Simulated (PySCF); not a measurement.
Structure problem from calculated spectra and properties.

Formula: C4H8S.

| Quantity | Value |
| --- | --- |
| 13C NMR | chemical shifts (computed TMS as zero) by class: 37.4 (2 C), 35.8 (1 C), 25.3 (1 C) ppm [GIAO PBE0/pcSseg-1] |
| Rotational structure | rotational constants A, B, C: 9.049, 2.935, 2.447 GHz [GFN2-xTB] |
| UV, first state | lowest singlet excitation: 4.55 eV (272 nm, f = 0.000) [TDDFT B3LYP/def2-SVPD] |
| UV, strongest line | among the 8 lowest singlet transitions: S7 at 6.87 eV (180 nm, f = 0.031) [TDDFT B3LYP/def2-SVPD] |
| Dipole | 2.14 D [B3LYP/def2-SVPD] |
| Triplet | lowest triplet excitation (Tamm–Dancoff): 4.12 eV [TDA B3LYP/def2-SVPD] |
| NMR, other nuclei | isotropic shieldings of nuclei other than C and H, by class: 564 (1 S) ppm [GIAO PBE0/pcSseg-1] |

Electronic properties: PySCF, gas phase, density fitting. Levels stand in brackets. Geometry: GFN2-xTB, one conformer, isolated molecule. Each NMR value is the plain mean over a class of atoms that symmetry, rotation or inversion makes alike.

Task: Propose a structure and show how it fits.

Result: Numbering: `[CH3:1][CH:2]1[CH2:3][S:4][CH2:5]1`. Its formula, C4H8S, gives 1 degree of unsaturation: 1 ring and 0 π bonds in the structure found. 4 carbons fall into 3 classes; from least to most shielded: ring sp3 carbon bound to sulfur [C3/C5] (37.4 ppm, 2 C), four-membered-ring carbon [C2] (35.8 ppm), methyl carbon [C1] (25.3 ppm). The other shieldings belong to: 564 ppm, sulfide sulfur [S4]. The optimised geometry has point group Cs and is an asymmetric top. Structure: `CC1CSC1`. Computed isomers that give other values at the same levels: `C=CSCC` (13C chemical shifts (computed TMS as zero) by class: 141.3 (1 C), 108.3 (1 C), 29.6 (1 C), 14.9 (1 C) ppm); `CC1(C)CS1` (lowest singlet excitation: 4.72 eV (263 nm, f = 0.000)); `C[C@@H]1S[C@H]1C` (rotational constant A: 5.513 GHz; this holds for the one conformer computed). The assignments are read from this structure; whether some other isomer fits the data as well wasn't checked.

Wall times with 13 atoms in the input: PBE0/pcSseg-1 NMR shielding (2 runs), 10 to 11 s each; TDDFT PBE0/def2-SVPD, 14 s; TDDFT B3LYP/def2-SVPD (2 runs), 18 to 31 s each. They ran on one thread of various Arm Neoverse processors (where recorded). This isn't a like-for-like benchmark. Some hosts were shared, so the times are rough.
